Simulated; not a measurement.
# What a trial cell of Zr3N2 relaxes into

All numbers below come from DFT PBE, scalar-relativistic, plane waves, PAW. Cutoff 420 eV, Γ-centred k mesh, Gaussian smearing, no spin polarisation in the final step.

Zr3N2 was placed on the sites of a reported Mg3P2 cell (Pn-3m, No. 224), with N in place of P, Zr in place of Mg, at a guessed volume.

```
Zr N
1.0
     5.37417    0.00000    0.00000
     0.00000    5.37417    0.00000
     0.00000    0.00000    5.37417
Zr N
6 4
Cartesian
  0.0000 2.6871 2.6871
  0.0000 2.6871 0.0000
  2.6871 0.0000 2.6871
  0.0000 0.0000 2.6871
  2.6871 0.0000 0.0000
  2.6871 2.6871 0.0000
  1.3435 1.3435 1.3435
  1.3435 4.0306 4.0306
  4.0306 4.0306 1.3435
  4.0306 1.3435 4.0306
```

Steps on the 4×4×4 mesh (10 atoms). 4 of 4 steps are shown, and the free energy counts from the last. Trial steps that were taken back and renewals of the plane-wave basis can be among the rows.

| step | ΔF (meV/atom) | V (Å³/atom) | P (GPa) |
| --- | --- | --- | --- |
| 1 | 8.2 | 15.52 | 5.26 |
| 2 | 3.4 | 16.30 | -2.52 |
| 3 | 0.9 | 16.04 | -0.13 |
| 4 | 0.0 | 16.04 | -0.04 |

A final relaxation ran on a 8×8×8 mesh. The relaxed crystal, Pn-3m (No. 224):

```cif
data_structure
_symmetry_space_group_name_H-M 'Pn-3m:1'
_symmetry_Int_Tables_number 224
_cell_length_a 5.4349
_cell_length_b 5.4349
_cell_length_c 5.4349
_cell_angle_alpha 90.000
_cell_angle_beta 90.000
_cell_angle_gamma 90.000
_cell_volume 160.54
loop_
_atom_site_label
_atom_site_type_symbol
_atom_site_symmetry_multiplicity
_atom_site_Wyckoff_symbol
_atom_site_fract_x
_atom_site_fract_y
_atom_site_fract_z
_atom_site_occupancy
Zr1 Zr 6 d 0.00000 0.50000 0.50000 1
N1 N 4 b 0.25000 0.25000 0.25000 1
```

```yaml
Volume_per_atom: 16.05 Å³
Density: 6.24 g/cm³
Energy_over_the_elements: -0.54 eV/atom
Gap_on_the_8×8×8_mesh: 0 eV (a metal)
```

Energies over the elements count from the elements' standard structures at the same level (N₂ as a molecule), with no empirical corrections.

The final run used a 8×8×8 mesh on its 10-atom cell and 0.10 eV smearing. The k mesh leaves about 4 meV/atom of noise in metals.

Symmetry constrained the relaxation, so the result can be a saddle point.

Cost: 3 runs of about 1.7 core-minutes in all, on Arm Neoverse V2 (shared hosts).